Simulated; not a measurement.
## Nudged elastic band run: BH$_{5}$N$_{2}$

input.yaml

```yaml
crystal:
  periodic: [false, false, false]
  atoms:
    - { symbol: B, position_ang: [0.164433, -0.27647, 0.189203] }
    - { symbol: H, position_ang: [-0.011427, -0.96919, 1.169146] }
    - { symbol: "N", position_ang: [1.487213, 0.094519, -0.146028] }
    - { symbol: H, position_ang: [2.283072, -0.196057, 0.402951] }
    - { symbol: H, position_ang: [1.736355, 0.670283, -0.940892] }
    - { symbol: "N", position_ang: [-0.962023, 0.122611, -0.5669] }
    - { symbol: H, position_ang: [-1.901486, -0.147208, -0.315203] }
    - { symbol: H, position_ang: [-0.919236, 0.70151, -1.396876] }
basis:
  gaussian: { orbitals: def2-SVP }
hamiltonian:
  xc: r2scan
  dispersion: d4
neb:
  order_check: false
  images: 7
  f_tol: 0.05
  max_iterations: 60
  final_atoms:
    - { symbol: B, position_ang: [-0.85411759, -0.33973451, 0.61978252] }
    - { symbol: H, position_ang: [1.41469379, -0.29270218, 1.02051203] }
    - { symbol: "N", position_ang: [2.02379695, -0.01840467, 0.24087419] }
    - { symbol: H, position_ang: [1.8163712, -0.66533833, -0.52038066] }
    - { symbol: H, position_ang: [1.70651702, 0.90513695, -0.05484983] }
    - { symbol: "N", position_ang: [-1.27803899, 0.0385289, -0.6409256] }
    - { symbol: H, position_ang: [-2.27384011, 0.04797322, -0.85928826] }
    - { symbol: H, position_ang: [-0.67848126, 0.32453862, -1.4103234] }
  initial_path:
    images:
      - { positions_ang: [[0.164433, -0.27647, 0.189203], [-0.011427, -0.96919, 1.169146], [1.487213, 0.094519, -0.146028], [2.283072, -0.196057, 0.402951], [1.736355, 0.670283, -0.940892], [-0.962023, 0.122611, -0.5669], [-1.901486, -0.147208, -0.315203], [-0.919236, 0.70151, -1.396876]] }
      - { positions_ang: [[0.12436304, -0.20383795, 0.14297142], [0.16935985, -0.72574375, 1.17702881], [1.5517546, 0.05572228, -0.06894749], [2.25372402, -0.3977608, 0.28192956], [1.86020455, 0.71046506, -0.7409434], [-1.05940266, 0.10712476, -0.61157476], [-1.9396418, -0.29116337, -0.39129966], [-1.0834606, 0.74519176, -1.39376348]] }
      - { positions_ang: [[0.08429308, -0.13120589, 0.09673983], [0.3501467, -0.48229749, 1.18491161], [1.6162962, 0.01692556, 0.00813302], [2.22437603, -0.59946459, 0.16090812], [1.9840541, 0.75064712, -0.5409948], [-1.15678233, 0.09163851, -0.65624952], [-1.9777976, -0.43511873, -0.46739632], [-1.24768519, 0.78887351, -1.39065095]] }
      - { positions_ang: [[0.04422313, -0.05857384, 0.05050825], [0.53093355, -0.23885124, 1.19279442], [1.6808378, -0.02187115, 0.08521353], [2.19502805, -0.80116839, 0.03988668], [2.10790365, 0.79082918, -0.3410462], [-1.25416199, 0.07615227, -0.70092427], [-2.01595339, -0.5790741, -0.54349298], [-1.41190979, 0.83255527, -1.38753843]] }
      - { positions_ang: [[0.00415317, 0.01405822, 0.00427667], [0.7117204, 0.00459502, 1.20067723], [1.74537939, -0.06066787, 0.16229404], [2.16568007, -1.00287219, -0.08113476], [2.2317532, 0.83101124, -0.1410976], [-1.35154165, 0.06066602, -0.74559903], [-2.05410919, -0.72302946, -0.61958964], [-1.57613439, 0.87623702, -1.3844259]] }
      - { positions_ang: [[-0.21041452, -0.07438997, 0.15815313], [0.88746375, -0.06972928, 1.15563593], [1.81498378, -0.05010207, 0.18193908], [2.07835285, -0.91848872, -0.19094623], [2.10044415, 0.84954267, -0.11953566], [-1.33316599, 0.05513174, -0.71943067], [-2.10904192, -0.53027879, -0.6795143], [-1.35172111, 0.73831242, -1.39090028]] }
      - { positions_ang: [[-0.42498221, -0.16283815, 0.31202959], [1.0632071, -0.14405358, 1.11059463], [1.88458817, -0.03953627, 0.20158412], [1.99102563, -0.83410526, -0.30075771], [1.96913511, 0.8680741, -0.09797371], [-1.31479032, 0.04959746, -0.69326232], [-2.16397465, -0.33752812, -0.73943895], [-1.12730783, 0.60038782, -1.39737465]] }
      - { positions_ang: [[-0.6395499, -0.25128633, 0.46590606], [1.23895044, -0.21837788, 1.06555333], [1.95419256, -0.02897047, 0.22122915], [1.90369841, -0.7497218, -0.41056918], [1.83782607, 0.88660552, -0.07641177], [-1.29641466, 0.04406318, -0.66709396], [-2.21890738, -0.14477745, -0.7993636], [-0.90289455, 0.46246322, -1.40384903]] }
      - { positions_ang: [[-0.85411759, -0.33973451, 0.61978252], [1.41469379, -0.29270218, 1.02051203], [2.02379695, -0.01840467, 0.24087419], [1.8163712, -0.66533833, -0.52038066], [1.70651702, 0.90513695, -0.05484983], [-1.27803899, 0.0385289, -0.6409256], [-2.27384011, 0.04797322, -0.85928826], [-0.67848126, 0.32453862, -1.4103234]] }
```

Run as:

```bash
$ dft run input.yaml --threads 1 --pin off --max-ram 2048MiB --backend cpu --events-out ev --progress --plain --runs-dir out
```

Output, in part (warnings, iteration lines):

```
NEB end point (image 0): max|allowed force component| = 2.200e-2 eV/Å (the criterion of neb.relax_end_points is 1.000e-2)
NEB end point (image 8): max|allowed force component| = 1.968e-2 eV/Å (the criterion of neb.relax_end_points is 1.000e-2)
NEB iter   1: max|band force component| = 8.768e0 eV/Å  barrier→ = 6.5317 eV  barrier← = 2.1601 eV  Δτ_max = 0.2000 Å  (251 SCF iters)
NEB iter   2: max|band force component| = 2.297e0 eV/Å  barrier→ = 5.2879 eV  barrier← = 0.9163 eV  Δτ_max = 0.1994 Å  (232 SCF iters)
NEB iter   3: max|band force component| = 2.250e0 eV/Å  barrier→ = 4.8092 eV  barrier← = 0.4376 eV  Δτ_max = 0.2000 Å  (214 SCF iters)
NEB iter   4: max|band force component| = 2.015e0 eV/Å  barrier→ = 4.5008 eV  barrier← = 0.1292 eV  Δτ_max = 0.2000 Å  (218 SCF iters)
NEB iter   5: max|band force component| = 1.862e0 eV/Å  barrier→ = 4.5261 eV  barrier← = 0.1545 eV  Δτ_max = 0.2000 Å  (221 SCF iters)
NEB iter   6: max|band force component| = 1.711e0 eV/Å  barrier→ = 4.6598 eV  barrier← = 0.2882 eV  Δτ_max = 0.2000 Å  (212 SCF iters)
NEB iter   7: max|band force component| = 3.931e0 eV/Å  barrier→ = 4.7810 eV  barrier← = 0.4094 eV  Δτ_max = 0.1029 Å  (223 SCF iters)
NEB iter   8: max|band force component| = 1.182e0 eV/Å  barrier→ = 4.4718 eV  barrier← = 0.1002 eV  Δτ_max = 0.2000 Å  (195 SCF iters)
NEB iter   9: max|band force component| = 1.146e0 eV/Å  barrier→ = 4.7020 eV  barrier← = 0.3304 eV  Δτ_max = 0.2000 Å  (214 SCF iters)
NEB iter  10: max|band force component| = 1.832e0 eV/Å  barrier→ = 4.8949 eV  barrier← = 0.5233 eV  Δτ_max = 0.1039 Å  (217 SCF iters)
NEB iter  11: max|band force component| = 7.413e-1 eV/Å  barrier→ = 4.7476 eV  barrier← = 0.3760 eV  Δτ_max = 0.1036 Å  (204 SCF iters)
NEB iter  12: max|band force component| = 1.855e0 eV/Å  barrier→ = 4.6849 eV  barrier← = 0.3133 eV  Δτ_max = 0.0504 Å  (202 SCF iters)
NEB iter  13: max|band force component| = 1.000e0 eV/Å  barrier→ = 4.6401 eV  barrier← = 0.2685 eV  Δτ_max = 0.0506 Å  (201 SCF iters)
NEB iter  14: max|band force component| = 7.784e-1 eV/Å  barrier→ = 4.5914 eV  barrier← = 0.2198 eV  Δτ_max = 0.0994 Å  (202 SCF iters)
NEB iter  15: max|band force component| = 8.148e-1 eV/Å  barrier→ = 4.5720 eV  barrier← = 0.2004 eV  Δτ_max = 0.2000 Å  (195 SCF iters)
NEB iter  16: max|band force component| = 9.650e-1 eV/Å  barrier→ = 4.6016 eV  barrier← = 0.2300 eV  Δτ_max = 0.0997 Å  (221 SCF iters)
NEB iter  17: max|band force component| = 7.470e-1 eV/Å  barrier→ = 4.5366 eV  barrier← = 0.1650 eV  Δτ_max = 0.1002 Å  (196 SCF iters)
NEB iter  18: max|band force component| = 6.021e-1 eV/Å  barrier→ = 4.5027 eV  barrier← = 0.1311 eV  Δτ_max = 0.1019 Å  (195 SCF iters)
NEB iter  19: max|band force component| = 4.206e-1 eV/Å  barrier→ = 4.4907 eV  barrier← = 0.1192 eV  CI = image 4  Δτ_max = 0.1008 Å  (200 SCF iters)
NEB iter  20: max|band force component| = 4.356e-1 eV/Å  barrier→ = 4.4810 eV  barrier← = 0.1094 eV  CI = image 4  Δτ_max = 0.1001 Å  (197 SCF iters)
NEB iter  21: max|band force component| = 5.937e-1 eV/Å  barrier→ = 4.4883 eV  barrier← = 0.1167 eV  CI = image 4  Δτ_max = 0.0511 Å  (195 SCF iters)
NEB iter  22: max|band force component| = 6.612e-1 eV/Å  barrier→ = 4.4943 eV  barrier← = 0.1227 eV  CI = image 4  Δτ_max = 0.1018 Å  (199 SCF iters)
NEB iter  23: max|band force component| = 9.267e-1 eV/Å  barrier→ = 4.5199 eV  barrier← = 0.1483 eV  CI = image 4  Δτ_max = 0.1008 Å  (194 SCF iters)
NEB iter  24: max|band force component| = 1.740e0 eV/Å  barrier→ = 4.5644 eV  barrier← = 0.1928 eV  CI = image 4  Δτ_max = 0.1978 Å  (197 SCF iters)
NEB iter  25: max|band force component| = 2.143e0 eV/Å  barrier→ = 4.6412 eV  barrier← = 0.2696 eV  CI = image 4  Δτ_max = 0.1010 Å  (210 SCF iters)
NEB iter  26: max|band force component| = 1.618e0 eV/Å  barrier→ = 4.6849 eV  barrier← = 0.3133 eV  CI = image 4  Δτ_max = 0.1983 Å  (205 SCF iters)
NEB iter  27: max|band force component| = 1.671e0 eV/Å  barrier→ = 5.1042 eV  barrier← = 0.7326 eV  CI = image 4  Δτ_max = 0.1010 Å  (218 SCF iters)
NEB iter  28: max|band force component| = 1.796e0 eV/Å  barrier→ = 5.0845 eV  barrier← = 0.7129 eV  CI = image 4  Δτ_max = 0.1007 Å  (201 SCF iters)
NEB iter  29: max|band force component| = 7.601e-1 eV/Å  barrier→ = 4.8870 eV  barrier← = 0.5154 eV  CI = image 4  Δτ_max = 0.1997 Å  (200 SCF iters)
NEB iter  30: max|band force component| = 1.547e0 eV/Å  barrier→ = 4.7859 eV  barrier← = 0.4143 eV  CI = image 4  Δτ_max = 0.1000 Å  (205 SCF iters)
NEB iter  31: max|band force component| = 3.890e-1 eV/Å  barrier→ = 4.7617 eV  barrier← = 0.3901 eV  CI = image 4  Δτ_max = 0.1870 Å  (203 SCF iters)
NEB iter  32: max|band force component| = 3.804e-1 eV/Å  barrier→ = 4.7248 eV  barrier← = 0.3532 eV  CI = image 4  Δτ_max = 0.2000 Å  (207 SCF iters)
NEB iter  33: max|band force component| = 6.101e-1 eV/Å  barrier→ = 4.6954 eV  barrier← = 0.3238 eV  CI = image 4  Δτ_max = 0.1037 Å  (212 SCF iters)
NEB iter  34: max|band force component| = 4.172e-1 eV/Å  barrier→ = 4.6510 eV  barrier← = 0.2794 eV  CI = image 4  Δτ_max = 0.1022 Å  (197 SCF iters)
NEB iter  35: max|band force component| = 3.472e-1 eV/Å  barrier→ = 4.5921 eV  barrier← = 0.2205 eV  CI = image 4  Δτ_max = 0.1000 Å  (197 SCF iters)
NEB iter  36: max|band force component| = 6.477e-1 eV/Å  barrier→ = 4.5530 eV  barrier← = 0.1814 eV  CI = image 4  Δτ_max = 0.0503 Å  (203 SCF iters)
NEB iter  37: max|band force component| = 4.352e-1 eV/Å  barrier→ = 4.5360 eV  barrier← = 0.1644 eV  CI = image 4  Δτ_max = 0.0997 Å  (202 SCF iters)
NEB iter  38: max|band force component| = 4.082e-1 eV/Å  barrier→ = 4.5358 eV  barrier← = 0.1643 eV  CI = image 4  Δτ_max = 0.0998 Å  (202 SCF iters)
NEB iter  39: max|band force component| = 4.811e-1 eV/Å  barrier→ = 4.5355 eV  barrier← = 0.1639 eV  CI = image 4  Δτ_max = 0.0500 Å  (199 SCF iters)
NEB iter  40: max|band force component| = 4.180e-1 eV/Å  barrier→ = 4.5346 eV  barrier← = 0.1630 eV  CI = image 4  Δτ_max = 0.0503 Å  (205 SCF iters)
NEB iter  41: max|band force component| = 4.468e-1 eV/Å  barrier→ = 4.5278 eV  barrier← = 0.1562 eV  CI = image 4  Δτ_max = 0.1000 Å  (199 SCF iters)
NEB iter  42: max|band force component| = 5.916e-1 eV/Å  barrier→ = 4.5067 eV  barrier← = 0.1351 eV  CI = image 4  Δτ_max = 0.0501 Å  (204 SCF iters)
NEB iter  43: max|band force component| = 5.807e-1 eV/Å  barrier→ = 4.4895 eV  barrier← = 0.1179 eV  CI = image 4  Δτ_max = 0.1003 Å  (201 SCF iters)
NEB iter  44: max|band force component| = 4.518e-1 eV/Å  barrier→ = 4.4451 eV  barrier← = 0.0735 eV  CI = image 4  Δτ_max = 0.1990 Å  (196 SCF iters)
NEB iter  45: max|band force component| = 9.976e-1 eV/Å  barrier→ = 4.3945 eV  barrier← = 0.0229 eV  CI = image 7  Δτ_max = 0.1003 Å  (221 SCF iters)
NEB iter  46: max|band force component| = 9.139e-1 eV/Å  barrier→ = 4.3959 eV  barrier← = 0.0243 eV  CI = image 7  Δτ_max = 0.1007 Å  (198 SCF iters)
NEB iter  47: max|band force component| = 8.902e-1 eV/Å  barrier→ = 4.3950 eV  barrier← = 0.0234 eV  CI = image 7  Δτ_max = 0.1002 Å  (201 SCF iters)
NEB iter  48: max|band force component| = 1.340e0 eV/Å  barrier→ = 4.3973 eV  barrier← = 0.0257 eV  CI = image 7  Δτ_max = 0.1000 Å  (198 SCF iters)
NEB iter  49: max|band force component| = 1.085e0 eV/Å  barrier→ = 4.3949 eV  barrier← = 0.0233 eV  CI = image 7  Δτ_max = 0.0997 Å  (201 SCF iters)
NEB iter  50: max|band force component| = 7.810e-1 eV/Å  barrier→ = 4.3945 eV  barrier← = 0.0229 eV  CI = image 7  Δτ_max = 0.1960 Å  (204 SCF iters)
NEB iter  51: max|band force component| = 4.663e-1 eV/Å  barrier→ = 4.3944 eV  barrier← = 0.0228 eV  CI = image 7  Δτ_max = 0.1984 Å  (218 SCF iters)
NEB iter  52: max|band force component| = 7.304e-1 eV/Å  barrier→ = 4.3944 eV  barrier← = 0.0228 eV  CI = image 7  Δτ_max = 0.1004 Å  (216 SCF iters)
NEB iter  53: max|band force component| = 4.484e-1 eV/Å  barrier→ = 4.3944 eV  barrier← = 0.0228 eV  CI = image 7  Δτ_max = 0.0999 Å  (194 SCF iters)
NEB iter  54: max|band force component| = 2.867e-1 eV/Å  barrier→ = 4.3944 eV  barrier← = 0.0228 eV  CI = image 7  Δτ_max = 0.1007 Å  (195 SCF iters)
NEB iter  55: max|band force component| = 3.611e-1 eV/Å  barrier→ = 4.3945 eV  barrier← = 0.0229 eV  CI = image 7  Δτ_max = 0.0501 Å  (202 SCF iters)
NEB iter  56: max|band force component| = 2.248e-1 eV/Å  barrier→ = 4.3944 eV  barrier← = 0.0228 eV  CI = image 7  Δτ_max = 0.1001 Å  (204 SCF iters)
NEB iter  57: max|band force component| = 2.963e-1 eV/Å  barrier→ = 4.3944 eV  barrier← = 0.0228 eV  CI = image 7  Δτ_max = 0.0999 Å  (194 SCF iters)
NEB iter  58: max|band force component| = 4.055e-1 eV/Å  barrier→ = 4.3944 eV  barrier← = 0.0228 eV  CI = image 7  Δτ_max = 0.0999 Å  (192 SCF iters)
NEB iter  59: max|band force component| = 4.880e-1 eV/Å  barrier→ = 4.3944 eV  barrier← = 0.0228 eV  CI = image 7  Δτ_max = 0.1984 Å  (202 SCF iters)
NEB iter  60: max|band force component| = 6.791e-1 eV/Å  barrier→ = 4.3944 eV  barrier← = 0.0228 eV  CI = image 7  Δτ_max = 0.1970 Å  (204 SCF iters)
Error: NEB band did not converge after 60 iterations: max|band force component| = 6.79e-1 eV/Å (threshold 5.0e-2); raise `neb.max_iterations` in a new run, which can start from the last band evaluated (`neb.initial_path`, with `crystal.atoms` and `neb.final_atoms` set to its first and last images), …
```

The run ended unconverged. The band didn't meet its force threshold, so its energies are provisional: the largest band force was still 0.68 eV/Å, and over the last iterations the top stayed at 4.39 eV. Neighbouring images lie up to 1.7 Å apart, so the band is torn or far too coarse. The orbitals stay closed-shell, which can raise the energy where a bond breaks towards radicals; this wasn't checked here.

Final band (atoms are numbered from 1 in the order of the input):

| image | path coordinate (Å) | energy (eV) | B1–H2 (Å) | B1–N3 (Å) | H2–N3 (Å) |
| --- | --- | --- | --- | --- | --- |
| 0 | 0.00 | 0.00 | 1.21 | 1.41 | 2.26 |
| 1 | 1.61 | 0.75 | 1.22 | 1.48 | 2.35 |
| 2 | 3.22 | 0.02 | 1.21 | 1.42 | 2.26 |
| 3 | 4.83 | 1.85 | 1.24 | 1.38 | 1.90 |
| 4 | 6.50 | 3.86 | 2.35 | 1.66 | 1.05 |
| 5 | 8.15 | 3.85 | 2.15 | 1.64 | 1.03 |
| 6 | 9.80 | 3.92 | 2.24 | 1.67 | 1.02 |
| 7 | 11.44 | 4.39 | 2.70 | 3.03 | 1.02 |
| 8 | 12.60 | 4.37 | 2.30 | 2.92 | 1.03 |

Time of the run: 14 min on 1 thread of Arm Neoverse V2, with other jobs on the host, peak memory 0.11 GiB.
